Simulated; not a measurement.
Born–Oppenheimer molecular dynamics of CH₅B (7 atoms, charge 0, multiplicity 1). It starts from a relaxed structure.

Theory: RKS PBE0/def2-TZVP.

```yaml
ensemble: NVE (velocity Verlet)
time_step: 0.25 fs
steps_asked: 100
starting_velocities_drawn_for: 300 K
seed: 566767
```

First frame:

```xyz
7
Properties=species:S:1:pos:R:3
B 0.000 -0.015 0.024
C -0.010 -0.067 1.571
H -0.957 -0.375 2.020
H 0.821 -0.611 2.024
H 0.129 0.990 1.863
H 1.027 -0.099 -0.588
H -1.010 0.177 -0.593
```

(1) What does the run give?

(2) What happens to the structure?

(3) How do temperature and energy run in time?

Answers

(1) All steps were run.

- steps done: 100
- time covered: 25 fs
- mean temperature over the second half: 145 K
- spread of the potential energy over the second half: 4.3 meV per atom
- mean potential energy of the second half above the start: 14.4 meV per atom

The conserved energy stayed within 0.094 meV per atom of its start (net change 0.049 meV per atom), so the integration is sound. A run of 0.025 ps of so small a system gives no equilibrium averages.

(2) The same pairs are bonded in the first frame and the last. Pairs count as bonded within 1.25 times the sum of covalent radii (0.12 Å more for H–H). Another seed would give other details.

(3) 
```tsv
time (fs)	T (K)	potential energy less start (eV)	conserved less start (meV/atom)
0	300	0.000	0.00
2	115	0.120	0.08
4	124	0.114	0.05
6	163	0.089	0.04
8	85	0.139	0.07
10	172	0.083	0.05
12	212	0.057	0.03
14	140	0.104	0.06
16	136	0.106	0.04
18	63	0.153	0.08
20	172	0.083	0.05
22	220	0.052	0.02
24	115	0.120	0.09
```

Run time: 80 s on 2 threads of Arm Neoverse V1 (shared host), peak memory 0.12 GiB.
